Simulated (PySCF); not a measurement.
**NEVPT2(10,8)/STO-6G run of SiS (SMILES [Si-]#[S+])**

Aim: the vertical singlet–triplet gap of SiS at NEVPT2(10,8)/STO-6G, from 2 runs. 

Program for the calculation: PySCF 2.14.0.

29 further runs of the same task are left out: 15 that didn't finish, 14 set aside as unsound or not needed.

### 1 Starting point

SiS has 2 atoms, charge 0, and is taken as a singlet. As SMILES, `[Si-]#[S+]`. Geometry: the measured bond length.

Bond lengths: Si1–S2 1.929 Å.

### 2 A single-point energy at NEVPT2(10,8)/STO-6G

The input, calc.py:

```python
import numpy
from pyscf import gto, scf, mp, mcscf, mrpt

system = gto.Mole()
system.atom = '''
Si   0.000000   0.000000   0.000000
S    0.000000   0.000000   1.929321
'''
system.verbose = 3
system.max_memory = 1860
system.spin = 0
system.basis = 'sto-6g'
system.build()

hf = system.RHF()
hf.conv_tol = 1e-10
hf.kernel()
if not hf.converged:
    hf = hf.newton().run(hf.mo_coeff, hf.mo_occ)

pt = mp.MP2(scf.addons.convert_to_uhf(hf)).run()
noons, natorbs = mcscf.addons.make_natural_orbitals(pt)
print('natural occupations', numpy.round(noons[:40], 4))
cas = mcscf.CASSCF(hf, 8, 10)
cas.fix_spin_(ss=0.0)
cas.natorb = True
cas.kernel(natorbs)
e_pt2 = mrpt.NEVPT(cas).kernel()
e_tot = cas.e_tot + e_pt2
print('E = %.10f Eh' % e_tot)
```

On the command line:

```sh
$ OMP_NUM_THREADS=1 python calc.py
```

Log:

```text
converged SCF energy = -684.0127015829
E(UMP2) = -684.112002296737  E_corr = -0.0993007138370082
E(SCS-UMP2) = -684.109247094807  E_corr = -0.0965455119070152
natural occupations [2.     2.     2.     2.     2.     2.     2.     1.9999 1.9998 1.9998
 1.9984 1.986  1.9662 1.9406 1.9406 0.0671 0.0671 0.0346]
CASSCF energy = -684.120469731970
CASCI E = -684.120469731970  E(CI) = -20.0630906563309  S^2 = 0.0000000
Sr    (-1)',   E = -0.00000000000000
Si    (+1)',   E = -0.00021503848171
Sijrs (0)  ,   E = 0.00000000000000
Sijr  (+1) ,   E = -0.00000000000000
Srsi  (-1) ,   E = -0.00000000000000
Srs   (-2) ,   E = 0.00000000000000
Sij   (+2) ,   E = -0.00210790118124
Sir   (0)' ,   E = -0.00000000000000
Nevpt2 Energy = -0.002322939662955
E = -684.1227926716 Eh
```

It took 1.9 s on 1 thread of Intel Xeon Platinum 8488C (Sapphire Rapids), shared host; peak memory 0.13 GiB.

### 3 The triplet

The input, run.py:

```python
import numpy
from pyscf import gto, scf, mp, mcscf, mrpt

mol = gto.M(
    atom='''
Si   0.000000   0.000000   0.000000
S    0.000000   0.000000   1.929321
''',
    basis='sto-6g',
    verbose=4,
    spin=2,
    max_memory=1860,
)

myscf = scf.ROHF(mol)
myscf.conv_tol = 1e-10
myscf.kernel()
if not myscf.converged:
    myscf = myscf.newton().run(myscf.mo_coeff, myscf.mo_occ)

pt = mp.MP2(scf.addons.convert_to_uhf(myscf)).run()
noons, natorbs = mcscf.addons.make_natural_orbitals(pt)
print('natural occupations', numpy.round(noons[:40], 4))
cas = mcscf.CASSCF(myscf, 8, 10)
cas.fix_spin_(ss=2.0)
cas.natorb = True
cas.kernel(natorbs)
e_pt2 = mrpt.NEVPT(cas).kernel()
e_final = cas.e_tot + e_pt2
print(f'total energy: {e_final:.8f} hartree')
```

On the command line:

```sh
$ OMP_NUM_THREADS=1 python run.py
```

Log:

```text
PySCF version 2.14.0

[INPUT] num. atoms = 2
[INPUT] num. electrons = 30
[INPUT] charge = 0
[INPUT] spin (= nelec alpha-beta = 2S) = 2
[INPUT] symmetry False subgroup None
[INPUT] Mole.unit = angstrom
[INPUT] Symbol           X                Y                Z      unit          X                Y                Z       unit  Magmom
[INPUT]  1 Si     0.000000000000   0.000000000000   0.000000000000 AA    0.000000000000   0.000000000000   0.000000000000 Bohr   0.0
[INPUT]  2 S      0.000000000000   0.000000000000   1.929321000000 AA    0.000000000000   0.000000000000   3.645888296372 Bohr   0.0

nuclear repulsion = 61.4390737705545
number of shells = 10
number of NR pGTOs = 108
number of NR cGTOs = 18
basis = sto-6g
ecp = {}

[... 18 lines left out ...]
WARN: HOMO 0.0882226160659921 >= LUMO 0.0882226160660048
[... 24 lines left out ...]
converged SCF energy = -683.895460681375
[... 32 lines left out ...]
sorting_mo_energy = False
[... 38 lines left out ...]
1-step CASSCF converged in  12 macro (120 JK  30 micro) steps
[... 3 lines left out ...]
Natural orbital (expansion on meta-Lowdin AOs) in CAS space
[... 23 lines left out ...]
CASSCF energy = -683.980106391843
[... 7 lines left out ...]
Natural orbital (expansion on meta-Lowdin AOs) in CAS space
[... 31 lines left out ...]
Nevpt2 Energy = -0.002283415336223
total energy: -683.98238981 hartree
```

It took 2.7 s on 1 thread of Intel Xeon Platinum 8488C (Sapphire Rapids), shared host; peak memory 0.13 GiB.

### 4 Outcome

Level: NEVPT2(10,8)/STO-6G.

| quantity | value |
| --- | --- |
| singlet: total energy | -684.12279 Eh |
| singlet: dipole moment (Hartree–Fock density) | 2.07 D |
| singlet: HOMO energy (Hartree–Fock orbitals) | -6.15 eV |
| singlet: LUMO energy (Hartree–Fock orbitals) | 6.57 eV |
| singlet: HOMO–LUMO gap (Hartree–Fock orbitals) | 12.72 eV |
| triplet: total energy | -683.98239 Eh |
| triplet: dipole moment (Hartree–Fock density) | 2.72 D |
| vertical energy of the triplet above the singlet | 3.821 eV |

In words: At this shape the triplet lies 3.82 eV (88 kcal/mol) above the singlet. In a minimal basis such a difference can be off by several eV, whatever the method.
